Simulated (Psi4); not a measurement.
# Si2H5 (SMILES [SiH2][SiH3]) at UMP2/def2-QZVPP (density fitting, density fitting for correlation, sweep point 6)

What is the energy change on altering one bond length of Si2H5 at UMP2/def2-QZVPP (density fitting, density fitting for correlation, sweep point 6)? 

Program for the calculation: Psi4 1.11.

## Step 1: The molecule

Si2H5 has 7 atoms, charge 0, and is taken as a doublet. As SMILES, `[SiH2][SiH3]`. The shape is that of a PBE0-D4/def2-TZVP optimisation.

Bond lengths: Si1–Si2 2.324 Å, Si1–H3 1.489 Å, Si1–H4 1.488 Å, Si2–H5 1.487 Å, Si2–H6 1.490 Å, Si2–H7 1.487 Å. Angles: Si1–Si2–H5 109.0°, Si1–Si2–H6 112.7°, Si1–Si2–H7 109.0°, Si2–Si1–H3 114.5°, Si2–Si1–H4 114.5°, H5–Si2–H6 108.5°, H5–Si2–H7 109.1°, H6–Si2–H7 108.5°, H3–Si1–H4 109.9°.

## Step 2: A single-point energy at UMP2/def2-QZVPP (density fitting, density fitting for correlation, sweep point 6)

Input file calc.in:

```
memory 1.6 GB

molecule mol {
  0 2
  Si    -0.209600    -1.361200    -0.191100
  Si     0.357900     0.889200    -0.062000
  H     -0.002600    -2.123900     1.070300
  H     -1.573600    -1.624600    -0.725600
  H      0.210000     1.502800    -1.408000
  H     -0.495800     1.643100     0.898600
  H      1.774900     1.006800     0.372200
  units angstrom
  symmetry c1
}

set globals {
  reference       uhf
  puream          true
  scf_type        df
  num_frozen_docc 10
  maxiter         150
}

e, wfn = energy('mp2/def2-QZVPP', return_wfn=True)
```

Command:

```bash
$ psi4 calc.in calc.out -n 1
```

calc.out:

```text
Psi4 1.11 release

   => Loading Basis Set <=

    Name: DEF2-QZVPP
    Role: ORBITAL
    Keyword: BASIS

         ---------------------------------------------------------
                                   SCF
                              UHF Reference
                        1 Threads,   1525 MiB Core
         ---------------------------------------------------------

  ==> Geometry <==

    Molecular point group: c1
    Full point group: C1

    Geometry (in Angstrom), charge = 0, multiplicity = 2:

       Center              X                  Y                   Z               Mass
    ------------   -----------------  -----------------  -----------------  -----------------
         SI          -0.276184658802    -1.151376724967    -0.078433974974    27.976926534650
         SI           0.291315341198     1.099023275033     0.050666025026    27.976926534650
         H           -0.069184658802    -1.914076724967     1.182966025026     1.007825032230
         H           -1.640184658802    -1.414776724967    -0.612933974974     1.007825032230
         H            0.143415341198     1.712623275033    -1.295333974974     1.007825032230
         H           -0.562384658802     1.852923275033     1.011266025026     1.007825032230
         H            1.708315341198     1.216623275033     0.484866025026     1.007825032230

  Running in c1 symmetry.

  Rotational constants: A =      1.77219  B =      0.17925  C =      0.17481 [cm^-1]
  Rotational constants: A =  53128.88996  B =   5373.81483  C =   5240.81142 [MHz]
  Nuclear repulsion =   82.797384022765954

  Charge       = 0
  Multiplicity = 2
  Electrons    = 33
  Nalpha       = 17
  Nbeta        = 16

  ==> Algorithm <==

  SCF Algorithm Type is DF.
  DIIS enabled.
  MOM disabled.
  Fractional occupation disabled.
  Guess Type is SAD.
  Energy threshold   = 1.00e-08
  Density threshold  = 1.00e-08
  Integral threshold = 1.00e-12

  ==> Primary Basis <==

  Basis Set: DEF2-QZVPP
    Blend: DEF2-QZVPP
    Number of shells: 94
    Number of basis functions: 290
    Number of Cartesian functions: 347
    Spherical Harmonics?: true
    Max angular momentum: 4

   => Loading Basis Set <=

    Name: (DEF2-QZVPP AUX)
    Role: JKFIT
    Keyword: DF_BASIS_SCF

  ==> Integral Setup <==

  DFHelper Memory: AOs need 0.220 GiB; user supplied 1.118 GiB.
  SCF_SUBTYPE=INCORE selected. In-core MEM_DF algorithm will be used.
  Using in-core AOs.

  ==> MemDFJK: Density-Fitted J/K Matrices <==

    J tasked:                   Yes
    K tasked:                   Yes
    wK tasked:                   No
    Memory [MiB]:              1144
    Algorithm:                 Core
    Schwarz Cutoff:           1E-12
    Mask sparsity (%):       6.8751
    Fitting Condition:        1E-10

   => Auxiliary Basis Set <=

  Basis Set: (DEF2-QZVPP AUX)
    Blend: DEF2-UNIVERSAL-JKFIT
    Number of shells: 106
    Number of basis functions: 346
    Number of Cartesian functions: 410
    Spherical Harmonics?: true
    Max angular momentum: 4

  Minimum eigenvalue in the overlap matrix is 1.4687740173E-04.
  Reciprocal condition number of the overlap matrix is 1.9780746075E-05.
    Using symmetric orthogonalization.

  ==> Pre-Iterations <==

  SCF Guess: Superposition of Atomic Densities via on-the-fly atomic UHF (no occupation information).

   -------------------------
    Irrep   Nso     Nmo
   -------------------------
     A        290     290
   -------------------------
    Total     290     290
   -------------------------

  ==> Iterations <==

                           Total Energy        Delta E     RMS |[F,P]|

   @DF-UHF iter SAD:  -580.06405816891117   -5.80064e+02   0.00000e+00
   @DF-UHF iter   1:  -580.70876006239632   -6.44702e-01   9.49900e-04 DIIS/ADIIS
   @DF-UHF iter   2:  -580.75745216570135   -4.86921e-02   3.12993e-04 DIIS/ADIIS
   @DF-UHF iter   3:  -580.76409953157656   -6.64737e-03   1.08390e-04 DIIS/ADIIS
   @DF-UHF iter   4:  -580.76632416896848   -2.22464e-03   2.52754e-05 DIIS
   @DF-UHF iter   5:  -580.76646422897113   -1.40060e-04   9.96415e-06 DIIS
   @DF-UHF iter   6:  -580.76648868275640   -2.44538e-05   3.37996e-06 DIIS
   @DF-UHF iter   7:  -580.76649140879977   -2.72604e-06   1.22074e-06 DIIS
   @DF-UHF iter   8:  -580.76649170391727   -2.95118e-07   5.07913e-07 DIIS
   @DF-UHF iter   9:  -580.76649176099215   -5.70749e-08   1.87237e-07 DIIS
   @DF-UHF iter  10:  -580.76649176947092   -8.47876e-09   6.04337e-08 DIIS
   @DF-UHF iter  11:  -580.76649177033403   -8.63110e-10   2.00321e-08 DIIS
   @DF-UHF iter  12:  -580.76649177042214   -8.81073e-11   6.63775e-09 DIIS
  Energy and wave function converged.

  ==> Post-Iterations <==

   @Spin Contamination Metric:   9.947169221E-03
   @S^2 Expected:                7.500000000E-01
   @S^2 Observed:                7.599471692E-01
   @S   Expected:                5.000000000E-01
   @S   Observed:                5.000000000E-01

    Orbital Energies [Eh]
    ---------------------

    Alpha Occupied:

       1A    -68.782539     2A    -68.777621     3A     -6.131576
       4A     -6.125579     5A     -4.245078     6A     -4.234637
       7A     -4.234615     8A     -4.232059     9A     -4.231816
      10A     -4.231439    11A     -0.759646    12A     -0.673478
      13A     -0.503314    14A     -0.493472    15A     -0.476197
      16A     -0.424587    17A     -0.324146

    Alpha Virtual:

      18A      0.082726    19A      0.108623    20A      0.111438
      21A      0.123190    22A      0.126772    23A      0.145629
      24A      0.153230    25A      0.163217    26A      0.165451
      27A      0.196142    28A      0.197753    29A      0.203826
      30A      0.241496    31A      0.258173    32A      0.267762
      33A      0.314321    34A      0.319787    35A      0.319886
      36A      0.328618    37A      0.353646    38A      0.370570
      39A      0.409673    40A      0.412291    41A      0.438173
      42A      0.468087    43A      0.478231    44A      0.503239
      45A      0.518040    46A      0.568947    47A      0.659940
      48A      0.660623    49A      0.686394    50A      0.701598
      51A      0.708898    52A      0.714096    53A      0.724520
      54A      0.732554    55A      0.759685    56A      0.781516
      57A      0.804408    58A      0.810692    59A      0.813503
      60A      0.817887    61A      0.824795    62A      0.831576
      63A      0.839111    64A      0.872853    65A      0.881043
      66A      0.889888    67A      0.918225    68A      0.936187
      69A      0.963679    70A      0.980205    71A      0.985127
      72A      1.014392    73A      1.032101    74A      1.042401
      75A      1.056654    76A      1.084841    77A      1.095287
      78A      1.128573    79A      1.148159    80A      1.198727
      81A      1.213142    82A      1.217653    83A      1.222226
      84A      1.237347    85A      1.280321    86A      1.305899
      87A      1.318648    88A      1.366643    89A      1.432811
      90A      1.459306    91A      1.467939    92A      1.472489
      93A      1.474126    94A      1.525452    95A      1.542354
      96A      1.560722    97A      1.592031    98A      1.696130
      99A      1.917472   100A      1.928857   101A      1.935190
     102A      1.945602   103A      1.955771   104A      1.977805
     105A      1.981160   106A      2.021949   107A      2.033198
     108A      2.071636   109A      2.094417   110A      2.111097
     111A      2.112462   112A      2.165270   113A      2.186388
     114A      2.186657   115A      2.228584   116A      2.238413
     117A      2.272615   118A      2.278743   119A      2.292520
     120A      2.316913   121A      2.335844   122A      2.335908
     123A      2.354038   124A      2.374838   125A      2.404969
     126A      2.405656   127A      2.419157   128A      2.432074
     129A      2.467910   130A      2.471011   131A      2.499829
     132A      2.515882   133A      2.536755   134A      2.554391
     135A      2.572463   136A      2.573508   137A      2.585141
     138A      2.634726   139A      2.640150   140A      2.672021
     141A      2.689186   142A      2.705259   143A      2.733698
     144A      2.735863   145A      2.762748   146A      2.788946
     147A      2.823359   148A      2.825144   149A      2.856428
     150A      2.901314   151A      2.929318   152A      2.936083
     153A      2.969183   154A      3.002921   155A      3.010009
     156A      3.020258   157A      3.027085   158A      3.055742
     159A      3.095313   160A      3.104507   161A      3.161046
     162A      3.180944   163A      3.235936   164A      3.281340
     165A      3.289688   166A      3.396061   167A      3.411091
     168A      3.423811   169A      3.440114   170A      3.505105
     171A      3.547822   172A      3.578277   173A      3.581510
     174A      3.625317   175A      3.634508   176A      3.656305
     177A      3.684187   178A      3.704655   179A      3.767183
     180A      3.801315   181A      3.884775   182A      4.009297
     183A      4.051283   184A      4.065756   185A      4.134336
     186A      4.457612   187A      5.037492   188A      5.220672
     189A      5.787225   190A      5.792387   191A      5.846533
     192A      5.878607   193A      5.902320   194A      5.940485
     195A      6.032209   196A      6.057266   197A      6.103086
     198A      6.110516   199A      6.135386   200A      6.142010
     201A      6.142787   202A      6.165864   203A      6.168001
     204A      6.174428   205A      6.203126   206A      6.207394
     207A      6.218944   208A      6.294704   209A      6.365015
     210A      6.423984   211A      6.424530   212A      6.459027
     213A      6.474560   214A      6.479125   215A      6.488592
     216A      6.491968   217A      6.594857   218A      6.602898
     219A      6.621618   220A      6.625029   221A      6.641106
     222A      6.770129   223A      6.785828   224A      6.866524
     225A      6.866816   226A      6.972055   227A      6.982806
     228A      6.983215   229A      7.087663   230A      7.096835
     231A      7.116861   232A      7.155908   233A      7.174668
     234A      7.318145   235A      7.332000   236A      7.396396
     237A      7.407866   238A      7.452782   239A      8.185908
     240A      8.219773   241A      8.225527   242A      8.235832
     243A      8.237129   244A      8.272837   245A      8.326028
     246A      8.329353   247A      8.334487   248A      8.337232
     249A      8.385693   250A      8.450080   251A      8.459054
     252A      8.469262   253A      8.478742   254A      8.480315
     255A      8.507294   256A      8.521945   257A      8.534345
     258A      8.541154   259A      8.884676   260A      8.925173
     261A      8.942288   262A      8.957009   263A      9.005185
     264A      9.028593   265A      9.038834   266A      9.085250
     267A      9.113143   268A      9.120891   269A      9.209427
     270A      9.265596   271A      9.281132   272A      9.293520
     273A      9.297910   274A      9.676944   275A      9.679612
     276A      9.727052   277A      9.735055   278A      9.746346
     279A     12.121509   280A     12.599710   281A     13.138738
     282A     13.194082   283A     13.229207   284A     13.389793
     285A     17.186850   286A     17.523577   287A     59.287496
     288A     59.580902   289A    319.669931   290A    320.157594

    Beta Occupied:

       1A    -68.777655     2A    -68.776259     3A     -6.125588
       4A     -6.123220     5A     -4.232133     6A     -4.231740
       7A     -4.231708     8A     -4.230445     9A     -4.230383
      10A     -4.221517    11A     -0.739318    12A     -0.644904
      13A     -0.500472    14A     -0.484739    15A     -0.474942
      16A     -0.413452

    Beta Virtual:

      17A      0.030492    18A      0.087322    19A      0.112872
      20A      0.114510    21A      0.134016    22A      0.137996
      23A      0.151439    24A      0.168129    25A      0.169994
      26A      0.177785    27A      0.201961    28A      0.219745
      29A      0.226615    30A      0.263872    31A      0.269677
      32A      0.284667    33A      0.320283    34A      0.320882
      35A      0.334176    36A      0.336944    37A      0.363679
      38A      0.378284    39A      0.412583    40A      0.431072
      41A      0.442754    42A      0.472834    43A      0.486623
      44A      0.512017    45A      0.526881    46A      0.571938
      47A      0.663902    48A      0.667382    49A      0.701075
      50A      0.706138    51A      0.715382    52A      0.717145
      53A      0.735565    54A      0.766733    55A      0.767330
      56A      0.794823    57A      0.810310    58A      0.814075
      59A      0.823991    60A      0.827796    61A      0.838541
      62A      0.840351    63A      0.853143    64A      0.884405
      65A      0.888355    66A      0.901804    67A      0.925607
      68A      0.944796    69A      0.967966    70A      0.985315
      71A      0.990792    72A      1.021417    73A      1.040113
      74A      1.051299    75A      1.060486    76A      1.094737
      77A      1.100148    78A      1.130729    79A      1.148892
      80A      1.206140    81A      1.215692    82A      1.224865
      83A      1.228903    84A      1.243923    85A      1.288061
      86A      1.309426    87A      1.322171    88A      1.370450
      89A      1.434677    90A      1.462061    91A      1.469913
      92A      1.475917    93A      1.475999    94A      1.526905
      95A      1.546176    96A      1.561094    97A      1.607553
      98A      1.702385    99A      1.919920   100A      1.931233
     101A      1.943685   102A      1.954859   103A      1.957950
     104A      1.984802   105A      1.984996   106A      2.031440
     107A      2.042258   108A      2.076476   109A      2.096786
     110A      2.117500   111A      2.118196   112A      2.167422
     113A      2.189593   114A      2.193112   115A      2.230061
     116A      2.244233   117A      2.275768   118A      2.286290
     119A      2.300736   120A      2.323431   121A      2.341424
     122A      2.345126   123A      2.356681   124A      2.377651
     125A      2.410554   126A      2.413910   127A      2.426309
     128A      2.437564   129A      2.473844   130A      2.476728
     131A      2.501782   132A      2.520310   133A      2.538533
     134A      2.557329   135A      2.575794   136A      2.577229
     137A      2.587220   138A      2.637202   139A      2.642213
     140A      2.674808   141A      2.692456   142A      2.706775
     143A      2.737769   144A      2.740578   145A      2.766812
     146A      2.789973   147A      2.826756   148A      2.828668
     149A      2.859875   150A      2.904921   151A      2.930853
     152A      2.937770   153A      2.971186   154A      3.003784
     155A      3.013352   156A      3.022604   157A      3.028922
     158A      3.057098   159A      3.103561   160A      3.105875
     161A      3.162554   162A      3.182195   163A      3.239109
     164A      3.282569   165A      3.293286   166A      3.397077
     167A      3.411633   168A      3.425592   169A      3.441509
     170A      3.506462   171A      3.552664   172A      3.578777
     173A      3.582259   174A      3.628934   175A      3.635198
     176A      3.657273   177A      3.685751   178A      3.704754
     179A      3.767553   180A      3.809011   181A      3.885050
     182A      4.011914   183A      4.052762   184A      4.066527
     185A      4.135962   186A      4.459609   187A      5.046902
     188A      5.221138   189A      5.787478   190A      5.792377
     191A      5.848388   192A      5.881172   193A      5.903756
     194A      5.941609   195A      6.032363   196A      6.057558
     197A      6.103107   198A      6.112696   199A      6.135598
     200A      6.142473   201A      6.144592   202A      6.166591
     203A      6.168212   204A      6.175507   205A      6.203838
     206A      6.207436   207A      6.219767   208A      6.295155
     209A      6.365386   210A      6.424497   211A      6.425100
     212A      6.459529   213A      6.474658   214A      6.479374
     215A      6.488677   216A      6.492233   217A      6.595462
     218A      6.603537   219A      6.621940   220A      6.625500
     221A      6.641430   222A      6.770274   223A      6.785987
     224A      6.866770   225A      6.866906   226A      6.973951
     227A      6.983444   228A      6.983529   229A      7.088032
     230A      7.098236   231A      7.117537   232A      7.156257
     233A      7.174648   234A      7.318680   235A      7.332450
     236A      7.397004   237A      7.407967   238A      7.452973
     239A      8.185891   240A      8.219908   241A      8.226269
     242A      8.236237   243A      8.237174   244A      8.272911
     245A      8.326187   246A      8.329459   247A      8.334577
     248A      8.337701   249A      8.385736   250A      8.449693
     251A      8.458958   252A      8.470111   253A      8.478842
     254A      8.480085   255A      8.507298   256A      8.522724
     257A      8.534214   258A      8.541435   259A      8.884749
     260A      8.925450   261A      8.942307   262A      8.957338
     263A      9.005097   264A      9.028697   265A      9.038981
     266A      9.085210   267A      9.113323   268A      9.121293
     269A      9.209355   270A      9.265427   271A      9.281351
     272A      9.294283   273A      9.297866   274A      9.677196
     275A      9.680241   276A      9.727832   277A      9.734981
     278A      9.746336   279A     12.136252   280A     12.602254
     281A     13.141806   282A     13.194074   283A     13.229261
     284A     13.391448   285A     17.192094   286A     17.523898
     287A     59.291363   288A     59.581134   289A    319.672008
     290A    320.157712

    Final Occupation by Irrep:
              A
    DOCC [    16 ]
    SOCC [     1 ]
    NA   [    17 ]
    NB   [    16 ]

  @DF-UHF Final Energy:  -580.76649177042214

   => Energetics <=

    Nuclear Repulsion Energy =             82.7973840227659537
    One-Electron Energy =                -969.8074701636591044
    Two-Electron Energy =                 306.2435943704709302
    Total Energy =                       -580.7664917704221352

  UHF NO Occupations:
  HONO-2 :   15  A 1.9994878
  HONO-1 :   16  A 1.9960736
  HONO-0 :   17  A 1.0000000
  LUNO+0 :   18  A 0.0039264
  LUNO+1 :   19  A 0.0005122
  LUNO+2 :   20  A 0.0003628
  LUNO+3 :   21  A 0.0001565

Computation Completed

Properties will be evaluated at   0.000000,   0.000000,   0.000000 [a0]

Properties computed using the SCF density matrix

 Multipole Moments:

 ------------------------------------------------------------------------------------
     Multipole            Electronic (a.u.)      Nuclear  (a.u.)        Total (a.u.)
 ------------------------------------------------------------------------------------

 L = 1.  Multiply by 2.5417464519 to convert [e a0] to [Debye]
 Dipole X            :          0.3841410           -0.3934292           -0.0092882
 Dipole Y            :         -1.3330082            1.3612984            0.0282902
 Dipole Z            :         -0.7058782            0.7220243            0.0161462
 Magnitude           :                                                    0.0338719

 ------------------------------------------------------------------------------------

	total time  =          5 seconds =       0.08 minutes

  //>>>>>>>>>>>>>>>>>>>>>>>>>>>>>>>>>>>//
  //               DFMP2               //
  //<<<<<<<<<<<<<<<<<<<<<<<<<<<<<<<<<<<//

   => Loading Basis Set <=

    Name: (DEF2-QZVPP AUX)
    Role: RIFIT
    Keyword: DF_BASIS_MP2

	 --------------------------------------------------------
	                          DF-MP2
	      2nd-Order Density-Fitted Moller-Plesset Theory
	              UMP2 Wavefunction,   1 Threads

	 --------------------------------------------------------

	 --------------------------------------------------------
	                 NBF =   290, NAUX =   614
	 --------------------------------------------------------
	   CLASS    FOCC     OCC    AOCC    AVIR     VIR    FVIR
	   ALPHA      10      17       7     273     273       0
	    BETA      10      16       6     274     274       0
	 --------------------------------------------------------

	-----------------------------------------------------------
	 ==================> DF-MP2 Energies <====================
	-----------------------------------------------------------
	 Reference Energy          =    -580.7664917704221352 [Eh]
	 Singles Energy            =      -0.0000000000000000 [Eh]
	 Same-Spin Energy          =      -0.0350297803498690 [Eh]
	 Opposite-Spin Energy      =      -0.2207203036259701 [Eh]
	 Correlation Energy        =      -0.2557500839758390 [Eh]
	 Total Energy              =    -581.0222418543979757 [Eh]
	-----------------------------------------------------------
	 ================> DF-SCS-MP2 Energies <==================
	-----------------------------------------------------------
	 SCS Same-Spin Scale       =       0.3333333333333333 [-]
	 SCS Opposite-Spin Scale   =       1.2000000000000000 [-]
	 SCS Same-Spin Energy      =      -0.0116765934499563 [Eh]
	 SCS Opposite-Spin Energy  =      -0.2648643643511641 [Eh]
	 SCS Correlation Energy    =      -0.2765409578011204 [Eh]
	 SCS Total Energy          =    -581.0430327282232383 [Eh]
	-----------------------------------------------------------

	total time  =          2 seconds =       0.03 minutes

    Psi4 run time: 0:00:07.33
```

Wall time 8.7 s (1 thread of Intel Xeon Platinum 8259CL at 2.50GHz (Skylake/Cascade Lake), shared host); peak memory 0.64 GiB.

(Continued in part 2 of 2.)
